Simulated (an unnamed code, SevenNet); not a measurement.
For C (R-3m, No. 166, 4 atoms in the primitive rhombohedral cell, while a and c are those of the larger hexagonal cell; start mp-2516584; flat graphene layers in another stacking than usual graphite's), the machine-learned potential SevenNet-l3i5 (trained on PBE and PBE+U data) gives:

* **equilibrium lattice constant a**: 2.468 Å
* **lattice parameter c**: 24.479 Å

Problem. What does PBE (unnamed code, PAW) give for the same quantities?

Solution. 
- lattice constant a: 2.467 Å (hardly moves)
- lattice parameter c: 26.420 Å (increases by 7.9 %)

Changes are worked out from the printed values.

Unless a cell is named, each level is at its own relaxed cell (SevenNet-l3i5 10.76, PBE 11.60 Å³/atom).

Caveats: the layers are held together by dispersion forces, which PBE lacks and no correction adds here, so c is far too long and only weakly determined, also for a potential trained on PBE data; both levels keep the same stacking and differ in the layer spacing; the relaxation could not lower the start's symmetry, so the cell can be a saddle point above a distorted one (SevenNet-l3i5, PBE). The unnamed code's density-functional and Hartree–Fock values are scalar-relativistic unless marked +SOC, with PAW data made under PBE.

A start named mp-… is a Materials Project structure, which need not be a measured phase.
